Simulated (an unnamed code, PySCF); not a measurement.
System: C$_{2}$H$_{3}$O, net charge 0, doublet state. SMILES: [C](/[H])=C\O
Structure (B3LYP-D3(BJ)/def2-TZVP (unnamed code) minimum search):
```
C
C 1 1.3082
O 1 1.3646 2 127.23
H 3 0.9666 1 108.70 2 0.00
H 2 1.0734 1 139.36 3 180.00
H 1 1.0889 2 122.02 5 0.00
```
Charge 0, spin multiplicity 2.

Wanted: enthalpy of formation at 298 K, in kcal/mol. Conventions: non-relativistic; no dispersion term unless named; spin-orbit terms left out; open shells spin-unrestricted. First-principles rows: single points at B3LYP-D3(BJ) geometries (unnamed code), with unscaled harmonic terms from B3LYP/6-31G* (unnamed code) at its own minima, enthalpies of formation by atomisation with measured atoms.

```
species      coefficient  E at BP86/def2-SVP (PySCF), Eh  E at wB97M-V/def2-TZVPD (unnamed code), Eh  H(298 K) - E, kcal/mol
-----------  -----------  ------------------------------  ------------------------------------  ----------------------
[H]/[C]=C/O           +1                      -153.00796                            -153.12585                   29.75
C atom                -2                       -37.80175                             -37.84643                       -
H atom                -3                        -0.49913                              -0.49411                       -
O atom                -1                       -74.99134                             -75.07806                       -
```

The atoms take no thermal term, since their enthalpies of formation at 0 K are used: the result is the sum of coefficient times E, plus the molecule's thermal term, plus number times (enthalpy of formation minus H(298) - H(0)) over the atoms. Measured values of the atoms (G2/97 table in ASE), kcal/mol:

```csv
atom,number,enthalpy of formation of the gas at 0 K,H(298) - H(0) of the element's standard state
C,2,169.98,0.25
H,3,51.63,1.01
O,1,58.99,1.04
```

 1 Eh = 627.5095 kcal/mol.

Question: Compute it at each level from the table.

Answer: 
- BP86/def2-SVP: the sum of coefficient times E is -0.91573 Eh, or -574.63 kcal/mol; the thermal terms add 29.75; the atoms' measured terms add 549.27. Result: 4.4 kcal/mol.
- wB97M-V/def2-TZVPD: the sum of coefficient times E is -0.87260 Eh, or -547.56 kcal/mol; the thermal terms add 29.75; the atoms' measured terms add 549.27. Result: 31.5 kcal/mol.
